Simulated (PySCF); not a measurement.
# Homolysis of `C=CC(F)F` (C3H4F2), bond by bond

System: `C=CC(F)F` (C3H4F2). Numbering: `[CH2:1]=[CH:2][CH:3]([F:4])[F:5]`

Energies: M06-2X/def2-TZVP (PySCF, density fitting, integration grid level 3) on PBE0-D3(BJ)/def2-SVP structures. Thermal corrections: PBE0-D3(BJ)/def2-SVP frequencies, unscaled, ideal gas at 298.15 K and 1 bar, quasi-RRHO entropy.

```jsonl
{"bond": "C3–H", "r / Å": "1.105", "radicals": "C=C[C](F)F + H•", "BDE(298 K) / kcal/mol": "87.8", "BDFE / kcal/mol": "79.5", "D₀ / kcal/mol": "86.4", "Dₑ / kcal/mol": "95.1"}
{"bond": "C2–C3", "r / Å": "1.490", "radicals": "[CH]=C + F[CH]F", "BDE(298 K) / kcal/mol": "103.2", "BDFE / kcal/mol": "89.9", "D₀ / kcal/mol": "101.9", "Dₑ / kcal/mol": "108.1"}
{"bond": "C3–F4", "r / Å": "1.354", "radicals": "C=C[CH]F + F•", "BDE(298 K) / kcal/mol": "106.3", "BDFE / kcal/mol": "96.0", "D₀ / kcal/mol": "105.2", "Dₑ / kcal/mol": "109.4"}
{"bond": "C1–H", "r / Å": "1.095", "radicals": "[CH]=CC(F)F + H•", "BDE(298 K) / kcal/mol": "110.2", "BDFE / kcal/mol": "101.7", "D₀ / kcal/mol": "108.7", "Dₑ / kcal/mol": "117.4"}
{"bond": "C2–H", "r / Å": "1.096", "radicals": "C=[C]C(F)F + H•", "BDE(298 K) / kcal/mol": "110.4", "BDFE / kcal/mol": "101.7", "D₀ / kcal/mol": "108.8", "Dₑ / kcal/mol": "117.6"}
```

Homolysis to relaxed radicals in the gas phase; the table need not hold every single bond outside rings.

Weakest of these: C3–H (87.8 kcal/mol); highest value: C2–H (110.4 kcal/mol).

Known limits: the order of C1–H and C2–H is undecided: the gaps lie inside the method's error (some 10 kJ/mol, one structure a species); radicals beside a multiple bond are drawn in one resonance form, and their spin spreads.

Timing: a run of the PySCF calculation behind this (9 atoms in its input) needed 13 min of wall time on one thread of Arm Neoverse V1, with a peak memory of 0.58 GiB. The host was shared, so the time is rough.
